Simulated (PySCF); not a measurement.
# RPA@PBE/STO-6G run of BH4P− (SMILES [BH2-]P)

What is the vertical ionisation energy of BH4P− at RPA@PBE/STO-6G? Input form: a Python script.

The calculation is run with PySCF 2.14.0.

## Step 1: The molecule

The species is BH4P− (6 atoms), typed as a doublet with charge -1. As SMILES, `[BH2-]P`. Geometry: a GFN2-xTB relaxation, a rough one for these elements and not checked as a minimum.

Bond lengths: B1–P2 1.844 Å, B1–H3 1.195 Å, B1–H4 1.190 Å, P2–H5 1.440 Å, P2–H6 1.441 Å. Angles: B1–P2–H5 104.9°, B1–P2–H6 105.2°, P2–B1–H3 122.3°, P2–B1–H4 117.6°, H5–P2–H6 84.4°, H3–B1–H4 120.1°.

## Step 2: A single-point energy at RPA@PBE/STO-6G

File run.py:

```python
# [BH2-]P
from pyscf import gto, dft
from pyscf.gw.urpa import URPA

molecule = gto.Mole()
molecule.atom = '''
B        0.058330      -0.904490      -0.063420
P        0.594500       0.859390      -0.069700
H       -1.074820      -1.226640       0.137320
H        0.887520      -1.733390      -0.266300
H       -0.421990       1.553630      -0.816460
H       -0.043540       1.451500       1.078550
'''
molecule.basis = 'sto-6g'
molecule.spin = 1
molecule.charge = -1
molecule.verbose = 3
molecule.max_memory = 1860
molecule.build()

ks = dft.UKS(molecule, xc='pbe')
ks.conv_tol = 1e-10
ks.grids.level = 5
ks.kernel()
if not ks.converged:
    ks = ks.newton().run(ks.mo_coeff, ks.mo_occ)

rpa = URPA(ks, frozen=6)
rpa.kernel()
e_exx = ks.to_hf().energy_tot(ks.make_rdm1())
etot = e_exx + rpa.e_corr
print('Final energy', etot)
```

Command:

```console
$ OMP_NUM_THREADS=1 python run.py
```

Output:

```text
converged SCF energy = -366.920628888647  <S^2> = 0.75387966  2S+1 = 2.0038759

WARN: Even tempered Gaussians are generated as DF auxbasis for  B P H

E(URPA) = -366.429424824856  E_corr = -0.161634034273188  E_hf = -366.267790790583
Final energy -366.43074842629335
```

Run time: 6.3 s. Hardware: 1 thread of AMD EPYC 7R43 (Zen 3), shared host; peak memory 0.19 GiB.

## Step 3: Singlet neutral BH4P

File run.py:

```python
from pyscf import gto, dft
from pyscf.gw.rpa import RPA

mol = gto.M(
    atom='''
B      0.110228    -1.709238    -0.119846
P      1.123442     1.624012    -0.131714
H     -2.031115    -2.318014     0.259497
H      1.677170    -3.275632    -0.503234
H     -0.797446     2.935935    -1.542886
H     -0.082279     2.742937     2.038164
''',
    max_memory=1860,
    basis='sto-6g',
    unit='bohr',
    verbose=4,
)

mf = dft.RKS(mol, xc='pbe')
mf.conv_tol = 1e-10
mf.grids.level = 5
mf.kernel()
if not mf.converged:
    mf = mf.newton().run(mf.mo_coeff, mf.mo_occ)

rpa = RPA(mf, frozen=6)
rpa.kernel()
e_exx = mf.to_hf().energy_tot(mf.make_rdm1())
energy = e_exx + rpa.e_corr
print('Final energy', energy)
```

Command:

```console
$ OMP_NUM_THREADS=1 python run.py
```

Output:

```text
PySCF version 2.14.0

[... 73 lines left out ...]
converged SCF energy = -367.044199282274
[... 8 lines left out ...]
WARN: Even tempered Gaussians are generated as DF auxbasis for  H P B
[... 11 lines left out ...]
Final energy -366.6012954833713
```

Run time: 4.2 s. Hardware: 1 thread of AMD EPYC 7R43 (Zen 3), shared host; peak memory 0.19 GiB.

## Step 4: Results

Level: RPA@PBE/STO-6G, 6 core orbitals frozen.

| quantity | value |
| --- | --- |
| doublet BH4P−: total energy | -366.43075 Eh |
| doublet BH4P−: HOMO energy (PBE Kohn–Sham orbitals) (highest over α and β) | 7.94 eV |
| doublet BH4P−: LUMO energy (PBE Kohn–Sham orbitals) (lowest over α and β) | 10.41 eV |
| doublet BH4P−: RPA correlation energy (valence) | -161.6 mEh |
| doublet BH4P−: ⟨S²⟩ | 0.754 |
| singlet neutral BH4P: total energy | -366.60130 Eh |
| singlet neutral BH4P: dipole moment (PBE Kohn–Sham density) | 0.78 D |
| singlet neutral BH4P: HOMO energy (PBE Kohn–Sham orbitals) | -2.51 eV |
| singlet neutral BH4P: LUMO energy (PBE Kohn–Sham orbitals) | -0.87 eV |
| singlet neutral BH4P: HOMO–LUMO gap (PBE Kohn–Sham orbitals) | 1.65 eV |
| singlet neutral BH4P: RPA correlation energy (valence) | -172.2 mEh |
| vertical ionisation energy (to the singlet neutral) | -4.641 eV |

The species is unbound against losing an electron at this level, by 4.64 eV (−448 kJ/mol); missing correlation or diffuse functions can give that sign where the real anion is bound. The HOMO of this anion lies above zero, so its frontier levels hang on the basis. Mulliken charges (doublet BH4P−) of the mean-field density run from -0.35 on B1 to +0.07 on P2. The HOMO (doublet BH4P−) lies at positive energy, 7.94 eV, as semi-local functionals often give for anions: the electron is unbound at this level or held by a compact basis; values depend on the basis. Mulliken charges (singlet neutral BH4P) of the mean-field density run from -0.06 on H5 to +0.19 on P2; they depend strongly on the basis.
